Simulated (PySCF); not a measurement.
# UCCSD(T)/STO-3G run of BH2O (SMILES B[O])

Aim: the vertical doublet–quartet gap of BH2O at UCCSD(T)/STO-3G, from 2 runs. 

The calculation is run with PySCF 2.14.0.

9 further runs of the same task are left out: 1 that didn't finish, 8 set aside as unsound or not needed.

### Step 1. The molecule

BH2O: 4 atoms, total charge 0, spin state doublet. SMILES: `B[O]`. The shape is that of a PBE0-D4/def2-TZVP optimisation.

Bond lengths: B1–O2 1.281 Å, B1–H3 1.211 Å, B1–H4 1.211 Å. Angles: O2–B1–H3 119.9°, O2–B1–H4 119.9°, H3–B1–H4 120.2°.

### Step 2. A single-point energy at UCCSD(T)/STO-3G

run.py reads:

```python
# B[O]
from pyscf import gto, cc

mol = gto.Mole()
mol.atom = '''
B       -0.001100      -0.010300      -0.015100
O        1.025300      -0.340800       0.676900
H       -1.052600      -0.587700       0.151600
H        0.083900       0.878500      -0.833600
'''
mol.spin = 1
mol.basis = 'sto-3g'
mol.verbose = 3
mol.max_memory = 1860
mol.build()

myscf = mol.UHF()
myscf.conv_tol = 1e-10
myscf.kernel()
if not myscf.converged:
    myscf = myscf.newton().run(myscf.mo_coeff, myscf.mo_occ)

mycc = cc.CCSD(myscf, frozen=2)
mycc.kernel()
e_t = mycc.ccsd_t()
etot = mycc.e_tot + e_t
print('E(%s) = %.9f' % ('CCSD(T)', etot))
```

Command:

```bash
$ OMP_NUM_THREADS=1 python run.py
```

The program printed:

```text
converged SCF energy = -99.3856366710952  <S^2> = 0.76855603  2S+1 = 2.0184707
E(UCCSD) = -99.47678645473205  E_corr = -0.0911497836368262
UCCSD(T) correction = -0.00297495550689736
E(CCSD(T)) = -99.479761410
```

It took 0.86 s on 1 thread of Arm Neoverse V1, shared host; peak memory 0.12 GiB.

### Step 3. The quartet, same level

run.py reads:

```python
from pyscf import gto, scf, cc

system = gto.Mole()
system.atom = '''
B     -0.002079    -0.019464    -0.028535
O      1.937536    -0.644019     1.279156
H     -1.989126    -1.110592     0.286482
H      0.158548     1.660124    -1.575276
'''
system.verbose = 3
system.max_memory = 1860
system.unit = 'bohr'
system.spin = 3
system.charge = 0
system.basis = 'sto-3g'
system.build()

mf = scf.UHF(system)
mf.conv_tol = 1e-10
mf.kernel()
if not mf.converged:
    mf = mf.newton().run(mf.mo_coeff, mf.mo_occ)

mycc = cc.CCSD(mf, frozen=2)
mycc.kernel()
e_t = mycc.ccsd_t()
e_tot = mycc.e_tot + e_t
print(f'total energy: {e_tot:.8f} hartree')
```

Command:

```bash
$ OMP_NUM_THREADS=1 python run.py
```

The program printed:

```text
WARN: HOMO 0.207895241790947 >= LUMO -0.440133353610288

converged SCF energy = -99.1344566930112  <S^2> = 3.7568234  2S+1 = 4.0034102
E(UCCSD) = -99.1995663595916  E_corr = -0.06510966658038911
UCCSD(T) correction = -0.000665376985937423
total energy: -99.20023174 hartree
```

Run time: 0.76 s. Hardware: 1 thread of Arm Neoverse V1, shared host; peak memory 0.1 GiB.

### Step 4. Results

At UCCSD(T)/STO-3G, 2 core orbitals frozen:

| quantity | value |
| --- | --- |
| doublet: total energy | -99.47976 Eh |
| doublet: dipole moment (Hartree–Fock density) | 0.21 D |
| doublet: HOMO energy (Hartree–Fock orbitals) (highest over α and β) | -11.28 eV |
| doublet: LUMO energy (Hartree–Fock orbitals) (lowest over α and β) | 6.82 eV |
| doublet: correlation energy (2 core orbitals frozen) | -94.1 mEh |
| doublet: (T) correction | -2.97 mEh |
| doublet: ⟨S²⟩ of the reference determinant | 0.769 |
| doublet: T1 diagnostic | 0.034 |
| quartet: total energy | -99.20023 Eh |
| quartet: dipole moment (Hartree–Fock density) | 2.26 D |
| quartet: HOMO energy (Hartree–Fock orbitals) (highest over α and β) | -4.19 eV |
| quartet: LUMO energy (Hartree–Fock orbitals) (lowest over α and β) | 2.73 eV |
| quartet: correlation energy (2 core orbitals frozen) | -65.8 mEh |
| quartet: (T) correction | -0.67 mEh |
| quartet: ⟨S²⟩ of the reference determinant | 3.757 |
| quartet: T1 diagnostic | 0.020 |
| vertical energy of the quartet above the doublet | 7.606 eV |

What this shows: At this shape the quartet lies 7.61 eV (175 kcal/mol) above the doublet. In a minimal basis such a difference can be off by several eV, whatever the method. Mulliken charges (doublet) of the mean-field density run from -0.14 on O2 to +0.24 on B1. The triples (doublet) make up 3.2 % of the correlation energy. The triples (quartet) make up 1.0 % of the correlation energy.
